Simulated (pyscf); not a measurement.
# Addition across a multiple bond or ene-type step: O=Mo(=O)(OH)–Cl + H₂ -> O=MoH(OH)(OH)–Cl

Gas phase, singlet surface, charge 0. Bonds broken: H7–H8. Bonds formed: O1–H7, Mo2–H8. Optimised with ωB97X-D3(BJ)/def2-SVP in PySCF.

Transition state (Å):

```xyz
8

O     -1.1967     0.4378     1.7139
Mo    -0.3747     0.0525     0.1940
O     -0.2733     1.4266    -0.7127
O     -1.4171    -1.1392    -0.7658
Cl     1.3806    -1.4403    -0.1878
H     -1.1630    -2.0041    -1.1160
H      0.0096     0.7043     1.8947
H      0.9327     0.6143     1.3576
```

One imaginary mode, 1650i cm⁻¹; descent along it reached the two sides named.

```json
[
 {"bond": "H7–H8", "change": "breaks", "reactant side (Å)": "0.760", "saddle": "1.072", "product side": "2.535"},
 {"bond": "O1–H7", "change": "forms", "reactant side (Å)": "2.9", "saddle": "1.249", "product side": "0.963"},
 {"bond": "Mo2–H8", "change": "forms", "reactant side (Å)": "3.4", "saddle": "1.838", "product side": "1.672"}
]
```

Electronic energies relative to the separated reactants (kJ/mol):

```tsv
level	barrier	reaction energy	reverse barrier
ωB97X-D3(BJ)/def2-TZVP	158.6	+44.1	114.5
PBE/def2-TZVP	141.2	+51.6	89.6
r²SCAN/def2-TZVP	145.4	+46.1	99.4
B3LYP-D3(BJ)/def2-TZVP	158.7	+46.1	112.6
PBE0-D3(BJ)/def2-TZVP	142.8	+36.7	106.1
M06-2X/def2-TZVP	166.3	+42.7	123.6
ωB97M-D3(BJ)/def2-TZVP	157.9	+41.0	117.0
HF/def2-TZVP	214.5	+41.3	173.3
```

With ωB97M-D3(BJ)/def2-TZVP energies and thermal terms (ideal gas, 1 atm, RRHO with modes under 100 cm⁻¹ raised to 100, one conformer, R ln 2 for chiral ones without a mode under 150 cm⁻¹), in kJ/mol:

```json
[
 {"T (K)": "298", "ΔH‡": "162.6", "ΔG‡": "202.0", "ΔH": "+58.6", "ΔG": "+95.0"},
 {"T (K)": "600", "ΔH‡": "158.2", "ΔG‡": "243.8", "ΔH": "+57.1", "ΔG": "+132.7"},
 {"T (K)": "900", "ΔH‡": "157.0", "ΔG‡": "287.0", "ΔH": "+58.0", "ΔG": "+170.4"},
 {"T (K)": "1200", "ΔH‡": "157.4", "ΔG‡": "330.3", "ΔH": "+60.0", "ΔG": "+207.5"}
]
```

At the saddle there is also a short H–Mo contact that neither side keeps. This is the saddle that the search found; another between the same sides may lie lower. Elements past Kr carry the def2 core potentials, without spin-orbit coupling.
